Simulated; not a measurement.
We consider cubic perovskite BaSnO₃, described by PBEsol (plane waves, PAW).

Settings: plane-wave cutoff 520 eV, 6×6×6 k mesh, scalar-relativistic PAW data made under PBE.

Computed at the level's own relaxed cell.

Hill averages of the elastic tensor: K = 151.3 GPa, G = 96.7 GPa. Volume 14.006 Å³/atom, mean atomic mass 60.807 u.

Task: Work out the density, the sound velocities of a polycrystal and the elastic Debye temperature at this level.

Result: ρ = 1.66054 × 60.807/14.006 = 7.209 g/cm³. v_l = √[(K + 4G/3)/ρ] = 6.235 km/s and v_t = √(G/ρ) = 3.662 km/s. The mean follows from 3/v_m³ = 1/v_l³ + 2/v_t³: v_m = 4.059 km/s. Θ_D = (ħ/k_B) v_m (6π²/V)^(1/3) = 76.38 K Å s/km × 4.059 × 1.6170 Å⁻¹ = 501 K, counting all atoms of the cell.

The program is a quantum-chemistry and plane-wave code.
